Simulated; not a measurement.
Input file:

```yaml
crystal:
  periodic: [false, false, false]
  atoms:
    - {symbol: Ge, position_ang: [0.000000, 0.000000, 0.000000]}
    - {symbol: Ge, position_ang: [0.000000, 0.000000, 2.978000]}
basis:
  gaussian: {orbitals: cc-pVDZ}
total_charge: 1
magnetization: {spin_polarized: false, initial_magnetization: 1}
correlation: {method: fic_mrcisd_q, electrons: valence}
scf: {omitted_lower_state_checks: [cluster_reference]}
output: {forces: true}
```

```sh
$ dft run in.yaml --threads 1 --pin off --events-out ev --progress --plain --max-ram 2393MiB
```

(1) One thing in this input was set wrong on purpose, beside settings that are merely unusual. What is the gravest fault, and what does the program do?

Results:

(1) Method needs an active space. How the run ends: refused.
```
Error: this correlation method needs an active space: name one as the reference
```

Timing: the CCSD(T)/cc-pVDZ run behind this (2 atoms in its input) lasted 0.03 s of wall time on one thread of Arm Neoverse V1. The host was shared, and the program was a development build.
